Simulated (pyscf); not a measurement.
Elementary routes open to H₃C–InH–CH₃ + ammonia (NH₃) in the gas phase (singlet surface):
A. H₃C–In(CH₃)–NH₂ + hydrogen (H₂) (H–In, H–N broken; In–N, H–H formed)
B. methane (CH₄) + H₃C–InH–NH₂ (C–In, H–N broken; C–H, In–N formed)

Single points on ωB97X-D3(BJ)/def2-SVP structures (PySCF, gas phase).

Rank the routes by free-energy barrier at 1200 K, lowest first, for ωB97M-D3(BJ)/def2-TZVP energies (ideal gas, 1 atm, RRHO with modes under 100 cm⁻¹ raised to 100, one conformer, R ln 2 for chiral ones without a mode under 150 cm⁻¹).

A (58.5 kcal/mol), B (59.3 kcal/mol)

Route A comes first by only 0.8 kcal/mol, too little to call it the faster one: saddle B is chiral at indium, and its mirror image, which the rule above leaves out because of the soft modes, would put B first if counted. The most stable products are those of B (ΔG = -8.1 kcal/mol). At 298 K B takes the lead. A: On the reactant side the descent ends in an adduct with a In–N contact, 19.5 kcal/mol under the separated species and 36.4 kcal/mol under the saddle at ωB97X-D3(BJ)/def2-TZVP. B: On the reactant side the descent ends in an adduct with a In–N contact, 19.5 kcal/mol under the separated species and 36.8 kcal/mol under the saddle at ωB97X-D3(BJ)/def2-TZVP. Only these routes are compared; each barrier is that of the saddle found, and lower ones may exist. Elements past Kr carry the def2 core potentials, without spin-orbit coupling.
